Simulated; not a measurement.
Born–Oppenheimer molecular dynamics of C₃H₅FO (10 atoms, charge 0, multiplicity 1). It starts at the highest image of a converged band. Of that band: The profile has 2 maxima (images 1, 5) with wells between them (image 2): this band takes more than one step, which may be the mechanism or a detour left from its start path. Neighbouring images differ by up to 1.9 eV, so the band resolves the path poorly. A vibrational analysis at the climbing image gives one clearly imaginary mode, 679i cm⁻¹: a first-order saddle point.

Computed with an electronic-structure code, RKS PBE-D4/6-31G*.

```json
{"ensemble": "NVE (velocity Verlet)", "time step": "0.5 fs", "steps asked": "200", "starting velocities drawn for": "300 K", "seed": "8489"}
```

Frames 2.5 fs apart, positions in Å.

Velocities at 50.0 fs (Å/ps):

```
C 0.66 -11.01 2.59
C -8.55 17.45 -8.31
F 0.96 -12.12 1.68
C 1.79 14.26 -4.50
O -5.47 -1.26 -0.62
H 17.80 13.09 11.71
H 6.95 -10.42 -0.09
H 26.27 10.87 21.21
H 93.06 -39.47 96.81
H -2.72 27.74 -29.78
```

```xyz
10
Properties=species:S:1:pos:R:3 time_fs=50.0 energy_less_start_eV=-1.580 T=1828
C 1.184 -0.397 0.779
C -0.191 -0.733 -0.104
F -0.485 -2.116 0.020
C -1.076 -0.013 -0.720
O -0.703 1.310 -0.875
H 2.149 -0.808 0.379
H 1.240 0.691 0.812
H 1.228 -0.831 1.830
H -2.078 -0.691 -1.533
H -1.400 1.727 -0.294
10
Properties=species:S:1:pos:R:3 time_fs=52.5 energy_less_start_eV=-2.189 T=2402
C 1.182 -0.426 0.783
C -0.202 -0.703 -0.114
F -0.482 -2.144 0.024
C -1.077 0.020 -0.739
O -0.720 1.309 -0.876
H 2.167 -0.772 0.389
H 1.262 0.673 0.816
H 1.261 -0.794 1.853
H -1.777 -0.715 -1.230
H -1.393 1.812 -0.382
10
Properties=species:S:1:pos:R:3 time_fs=55.0 energy_less_start_eV=-0.758 T=1044
C 1.174 -0.451 0.784
C -0.190 -0.698 -0.101
F -0.479 -2.164 0.025
C -1.076 0.050 -0.759
O -0.740 1.315 -0.881
H 2.140 -0.746 0.355
H 1.287 0.660 0.825
H 1.229 -0.754 1.829
H -1.558 -0.710 -0.970
H -1.390 1.925 -0.479
10
Properties=species:S:1:pos:R:3 time_fs=57.5 energy_less_start_eV=-1.555 T=1800
C 1.158 -0.467 0.776
C -0.158 -0.712 -0.067
F -0.474 -2.174 0.025
C -1.047 0.084 -0.759
O -0.762 1.333 -0.890
H 2.096 -0.754 0.284
H 1.299 0.637 0.832
H 1.145 -0.751 1.815
H -1.712 -0.920 -0.929
H -1.402 2.033 -0.585
10
Properties=species:S:1:pos:R:3 time_fs=60.0 energy_less_start_eV=-1.472 T=1723
C 1.137 -0.474 0.759
C -0.117 -0.734 -0.024
F -0.469 -2.176 0.022
C -1.010 0.082 -0.743
O -0.784 1.367 -0.904
H 2.046 -0.805 0.207
H 1.293 0.612 0.831
H 1.041 -0.796 1.826
H -1.946 -0.991 -0.976
H -1.421 2.086 -0.700
10
Properties=species:S:1:pos:R:3 time_fs=62.5 energy_less_start_eV=-1.741 T=1984
C 1.114 -0.477 0.740
C -0.084 -0.760 0.017
F -0.462 -2.169 0.019
C -0.975 0.047 -0.714
O -0.804 1.407 -0.923
H 1.984 -0.886 0.162
H 1.271 0.605 0.823
H 0.955 -0.868 1.801
H -2.088 -0.837 -1.040
H -1.474 2.088 -0.805
10
Properties=species:S:1:pos:R:3 time_fs=65.0 energy_less_start_eV=-2.440 T=2655
C 1.097 -0.480 0.726
C -0.071 -0.788 0.045
F -0.452 -2.154 0.015
C -0.950 -0.004 -0.679
O -0.817 1.442 -0.943
H 1.919 -0.976 0.170
H 1.245 0.610 0.809
H 0.916 -0.938 1.722
H -2.055 -0.500 -1.077
H -1.592 2.052 -0.887
10
Properties=species:S:1:pos:R:3 time_fs=67.5 energy_less_start_eV=-2.114 T=2339
C 1.090 -0.483 0.719
C -0.085 -0.816 0.055
F -0.440 -2.136 0.013
C -0.939 -0.051 -0.646
O -0.825 1.470 -0.962
H 1.880 -1.056 0.214
H 1.224 0.607 0.793
H 0.928 -1.000 1.653
H -1.859 -0.103 -1.067
H -1.725 1.940 -0.952
10
Properties=species:S:1:pos:R:3 time_fs=70.0 energy_less_start_eV=-1.061 T=1322
C 1.093 -0.488 0.717
C -0.118 -0.841 0.050
F -0.428 -2.119 0.012
C -0.925 -0.074 -0.613
O -0.830 1.492 -0.977
H 1.887 -1.109 0.264
H 1.219 0.592 0.782
H 0.976 -1.052 1.657
H -1.799 0.172 -1.113
H -1.803 1.748 -1.003
10
Properties=species:S:1:pos:R:3 time_fs=72.5 energy_less_start_eV=-0.487 T=775
C 1.100 -0.500 0.718
C -0.153 -0.862 0.040
F -0.416 -2.110 0.013
C -0.918 -0.068 -0.588
O -0.830 1.512 -0.986
H 1.928 -1.118 0.296
H 1.240 0.581 0.780
H 1.040 -1.060 1.710
H -1.889 0.227 -1.208
H -1.814 1.551 -1.041
10
Properties=species:S:1:pos:R:3 time_fs=75.0 energy_less_start_eV=-1.439 T=1690
C 1.110 -0.521 0.726
C -0.174 -0.874 0.033
F -0.407 -2.115 0.014
C -0.939 -0.026 -0.588
O -0.825 1.526 -0.989
H 1.977 -1.076 0.300
H 1.281 0.570 0.786
H 1.101 -1.001 1.755
H -1.921 0.009 -1.235
H -1.790 1.438 -1.072
10
Properties=species:S:1:pos:R:3 time_fs=77.5 energy_less_start_eV=-2.505 T=2717
C 1.121 -0.546 0.739
C -0.180 -0.868 0.031
F -0.403 -2.135 0.016
C -0.979 0.040 -0.608
O -0.817 1.530 -0.985
H 2.016 -1.005 0.277
H 1.327 0.542 0.792
H 1.146 -0.898 1.779
H -1.865 -0.382 -1.176
H -1.775 1.439 -1.116
```

Of the whole run (100 fs, mean temperature of the second half 1797 K): The conserved energy stayed within 2.5 meV per atom of its start (net change 0.73 meV per atom), so there is no drift, though single steps change it by up to 26 meV in the whole system, a sign of fast motions only just resolved. The system heated up, since it started high on the potential surface and ran downhill. A run of 0.1 ps of so small a system gives no equilibrium averages. The orbitals stay closed-shell, which can raise the energy where a bond breaks towards radicals; this wasn't checked here.

The run took 2.2 min on 2 threads of Intel(R) Xeon(R) 6975P-C (Granite Rapids), with other jobs on the host, peak memory 0.17 GiB.
